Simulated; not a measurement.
**How far a parabola holds: energy against volume of CsCl-type TlCl**

CsCl-type TlCl was calculated with r²SCAN (PAW). Run with plane-wave cutoff 560 eV, 10×10×10 k mesh, Fermi–Dirac smearing 0.01 eV, scalar-relativistic PAW data made under PBE. The cell has no free parameter but its volume, all volumes share cutoff and mesh, and the runs aren't spin-polarised. Energies are free energies at the run's smearing, counted from the lowest row; static lattice.

| V (Å³/atom) | E (meV/atom) |
|---|---|
| 26.580 | ? |
| 27.146 | 4.31 |
| 27.711 | 1.03 |
| 28.277 | 0.00 |
| 28.842 | 0.95 |
| 29.408 | 3.67 |

**Question.** Using a parabola, estimate the missing E at V = 26.580 from the other rows, showing the fit.

**Answer.** With u = V - 28.3, the rows have u = -1.1540, -0.5890, -0.0230, 0.5420, 1.1080. Least squares gives E = -0.009 - 0.0962·u + 3.1226·u². Residuals (row less fit): 0.050, -0.101, 0.005, 0.094, -0.048; standard error 0.109 (degrees of freedom: 2). The fitted curve has its minimum at V = 28.3, where E = -0.01. Its curvature is d²E/dV² = 2 × 3.1226 meV/Å⁶, so B = V0·d²E/dV² × 0.1602 = 28.3 GPa. At the withheld row, u = -1.7200, so E = -0.009 - 0.0962 × (-1.7200) + 3.1226 × (-1.7200)² = 9.394 meV/atom. The calculation gives 10.11 meV/atom, 0.716 meV/atom above the prediction (7.1 % of the range of E in the table). The row lies outside the fitted rows, so this is an extrapolation. From the scatter of the fitted rows alone, a prediction at this place has a standard error of 0.258 meV/atom, so the miss is 2.8 times that.

The residuals are curvature that a parabola lacks, not noise. A solid that stiffens under compression and softens on expansion lies above the parabola at the compressed end and under it at the expanded end, as this row does. A third-order Birch-Murnaghan fit to the whole scan has B0 = 28.1 GPa. Only scans are tabulated whose curvature falls smoothly with volume, and where the parabola meets the shown rows within 5 % of their range and misses the end by 0.1 meV or more.

Spin–orbit coupling is not included; it can shift volumes and moduli of such heavy elements.
